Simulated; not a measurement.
The input, for the program:

```yaml
crystal:
  periodic: [false, false, false]
  atoms:
    - {symbol: Cl, position_ang: [-0.015433, -0.009008, 1.777269]}
    - {symbol: B, position_ang: [-0.016266, -0.025151, 0.080753]}
    - {symbol: Si, position_ang: [0.031698, 0.034159, -1.858022]}
basis:
  gaussian: {orbitals: 6-31G}
correlation: {method: fic_nevpt4_sd, electrons: outside_noble_gas, active_space: {window: {electrons: 2, orbitals: 7}}}
accuracy: high
scf: {lower_state_search: full}
```

```sh
$ dft run in.yaml --threads 1 --pin off --events-out ev --progress --plain --max-ram 2393MiB
```

Log:

```
720 factors; integrals over basis functions are off by at most 3.5e-9 eV
mean field evaluation 1: about -21031.5417 eV, gradient 1.2e1 eV
mean field evaluation 2: about -21031.5471 eV, gradient 1.2e1 eV
mean field evaluation 4: about -21032.3727 eV, gradient 1.7e0 eV
mean field evaluation 8: about -21032.4114 eV, gradient 1.3e-3 eV
mean field evaluation 16: about -21032.4143 eV, gradient 2.0e-3 eV
mean field evaluation 32: about -21032.4111 eV, gradient 4.9e-1 eV
mean field evaluation 64: about -21032.4076 eV, gradient 1.2e0 eV
mean field -21032.41142467 eV, -772.9268635762 hartree, gradient 4.4e-8 eV, S^2 0.000000; 6 other end points of the search recorded, 0 dependent functions left out; unrestricted orbitals would lower it
reference -21032.41142467 eV, -772.9268635762 hartree; 18, 18 occupied and 17, 17 virtual orbitals, 720 factors
state -21033.29241136 eV, -772.9592392400 hartree
state -21033.29241136 eV, -772.9592392400 hartree; corrected -21036.79826971 eV, -773.0880771578 hartree
WARN: 1 active orbitals are nearly empty or full. The corrections depend on them more than the energy does, and are more stable in an active space without them
Total energy: -21036.79826971 eV, -773.0880771578 hartree
```

Natural occupations: 0.9564 0.9401 0.0516 0.0508 0.0005 0.0005 0.0001.

Ran on 1 thread of Intel Xeon, shared host: 52 s wall, 0.19 GiB peak host memory.
